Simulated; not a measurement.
**What a trial cell of GaNi₂ relaxes into**

All numbers below come from an electronic-structure code, DFT PBE, scalar-relativistic, plane waves, PAW. Cutoff 420 eV, Γ-centred k mesh, Gaussian smearing, no spin polarisation in the final step.

GaNi₂ was placed on the AlB2 structure type (P6/mmm, No. 191), with Ga in place of Al, Ni in place of B, at a guessed volume.

```yaml
crystal:
  lattice:
    - [3.28796, 0.00000, 0.00000]
    - [-1.64398, 2.84746, 0.00000]
    - [0.00000, 0.00000, 3.55012]
  atoms:
    - { symbol: Ga, position: [0.00000, 0.00000, 0.00000] }
    - { symbol: Ni, position: [0.33333, 0.66667, 0.50000] }
    - { symbol: Ni, position: [0.66667, 0.33333, 0.50000] }
```

Cell and atoms relax at zero pressure; the relaxation can't lower the symmetry of the start. After a coarse first stage the cell is made exact in the group found at 0.06 Å.

Formation energies are uncorrected and refer to the elements' standard structures at the same level.

(1) Describe the relaxed structure.

(2) What are its volume, energy, density and gap?

## Answers

(1) It keeps P6/mmm (No. 191), but not the shape of the type it started on. Conventional cell: a = 4.049 Å, c = 2.559 Å. Ga has 2 Ga at 2.56 Å and 12 Ni at 2.67 Å; Ni is coordinated by 3 Ni at 2.34 Å, 2 Ni at 2.56 Å and 6 Ga at 2.67 Å.

```
Ga Ni
1.0
     4.04947    0.00000    0.00000
    -2.02473    3.50694    0.00000
     0.00000    0.00000    2.55932
Ga Ni
1 2
Direct
  0.00000 0.00000 0.00000
  0.33333 0.66667 0.50000
  0.66667 0.33333 0.50000
```

(2) The volume per atom is 12.12 Å³ and the density is 8.55 g/cm³. The energy over the elements is -0.12 eV/atom. The gap on the 12×12×18 mesh is 0 eV (a metal).

The final run used a 12×12×18 mesh on its 3-atom cell and 0.10 eV smearing. The k mesh leaves about 4 meV/atom of noise in metals. A structure relaxed within its symmetry needn't be a true minimum.

Cost: 3 runs of about 1.2 core-minutes in all, on Arm Neoverse V2 (shared hosts).